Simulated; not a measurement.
## Structure relaxation of YRu

These are results of DFT PBE, scalar-relativistic, plane waves, PAW, not measurements. Cutoff 420 eV, Γ-centred k mesh, Gaussian smearing, no spin polarisation in the final step.

YRu was placed on the FeSi (B20) structure type (P2_13, No. 198), with Y in place of Fe, Ru in place of Si, at a guessed volume.

```
CELL_PARAMETERS angstrom
5.27080 0.00000 0.00000
0.00000 5.27080 0.00000
0.00000 0.00000 5.27080
ATOMIC_POSITIONS crystal
Y 0.13400 0.13400 0.13400
Y 0.36600 0.86600 0.63400
Y 0.63400 0.36600 0.86600
Y 0.86600 0.63400 0.36600
Ru 0.84450 0.84450 0.84450
Ru 0.65550 0.15550 0.34450
Ru 0.34450 0.65550 0.15550
Ru 0.15550 0.34450 0.65550
```

Cell and atoms relax at zero pressure; the relaxation can't lower the symmetry of the start. After a coarse first stage the cell is made exact in the group found at 0.06 Å.

The zero of energy is the elements' standard structures at the same level; no fitted shifts are applied.

(1) What does it relax into?

(2) What are its volume, energy, density and gap?

Results:

(1) It keeps P2_13 (No. 198). The result has the FeSi (B20) structure. Conventional cell: a = 5.465 Å. Around Y lie 7 Ru at 2.85–3.01 Å and 6 Y at 3.40 Å; Ru is coordinated by 7 Y at 2.85–3.01 Å and 6 Ru at 3.38 Å.

```
Y Ru
1.0
     5.46537    0.00000    0.00000
     0.00000    5.46537    0.00000
     0.00000    0.00000    5.46537
Y Ru
4 4
Direct
  0.16496 0.16496 0.16496
  0.33504 0.83504 0.66496
  0.66496 0.33504 0.83504
  0.83504 0.66496 0.33504
  0.84685 0.84685 0.84685
  0.65315 0.15315 0.34685
  0.34685 0.65315 0.15315
  0.15315 0.34685 0.65315
```

(2) The volume per atom is 20.41 Å³ and the density is 7.73 g/cm³. The energy over the elements is 0.02 eV/atom and the gap on the 8×8×8 mesh is 0 eV (a metal).

The final run used a 8×8×8 mesh on its 8-atom cell and 0.10 eV smearing. For metals, differences of a few meV/atom aren't resolved. A structure relaxed within its symmetry needn't be a true minimum.

Cost: 3 runs of about 1.6 core-minutes in all, on Intel Xeon 6975P-C (Granite Rapids) (shared hosts).